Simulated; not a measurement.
Start from `O=CC(O)F` and change one atom or group to get `C=CC(O)F`.

PBE0-D4/def2-TZVP geometries, multiplicity 1. Each molecule was computed in one conformer, which needn't be the lowest.

| property | `O=CC(O)F` |
| --- | --- |
| HOMO–LUMO gap (B3LYP/def2-TZVPP) / eV | 6.14 |
| LUMO energy (PBE/def2-TZVPP) / eV | -3.02 |
| HOMO energy (B3LYP/def2-TZVPP) / eV | -8.27 |
| HOMO–LUMO gap (PBE/def2-TZVPP) / eV | 3.81 |
| HOMO–LUMO gap (ωB97M-V/def2-TZVPP) / eV | 11.42 |
| HOMO energy (PBE0/def2-TZVPP) / eV | -8.47 |

Q: What does the change do to each property? (Estimate.)

A: The calculation gave: 
```tsv
property	`C=CC(O)F`	shift
HOMO–LUMO gap (B3LYP/def2-TZVPP) / eV	7.40	1.26
LUMO energy (PBE/def2-TZVPP) / eV	-1.47	1.55
HOMO energy (B3LYP/def2-TZVPP) / eV	-8.09	0.18
HOMO–LUMO gap (PBE/def2-TZVPP) / eV	5.68	1.87
HOMO–LUMO gap (ωB97M-V/def2-TZVPP) / eV	12.31	0.89
HOMO energy (PBE0/def2-TZVPP) / eV	-8.31	0.16
```

With PBE0 the HOMO rises by 0.16 eV and the LUMO rises by 1.40 eV, so the gap widens by about 1.24 eV. PBE moves the HOMO by -0.32 eV and ωB97M-V by 0.27 eV.

B3LYP here is the variant with VWN-RPA as its local correlation; programs differ in this.

Positive LUMOs are unbound, so they and the gaps depend on the basis.

Wall-clock times of runs on species here (8 to 10 atoms): PBE0-D4/def2-TZVPP single point (2 runs), 1.6 to 2.7 s each on 2 to 4 threads; PBE0-D4/def2-TZVP vibrational analysis, 94 s on 2 threads. The processor was Arm Neoverse V2. The hosts were shared with other jobs. The program was a development build.
